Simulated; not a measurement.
Results of r²SCAN (plane waves, PAW) for rock-salt RbCl.

A relaxed, unreconstructed slab of the (110) face has 16 atoms, two equal faces of 30.934 Å² each and an energy of -34926.7159 eV. A bulk cell of 4 atoms with the same orientation and in-plane k mesh has -8731.9294 eV. Energies are extrapolated to zero smearing.

Settings: plane-wave cutoff 500 eV, 4×6×1 k mesh (along the axes of the cell as run), gaussian smearing 0.02 eV, scalar-relativistic PAW data made under PBE.

Worked out: γ = (E_slab − N E_bulk per atom)/2A = [-34926.7159 − 16 × (-8731.9294/4)]/(2 × 30.934) = 0.0162 eV/Å². With 16.022 J/m² per eV/Å² this is 0.26 J/m², or 0.50 eV per surface cell and face.
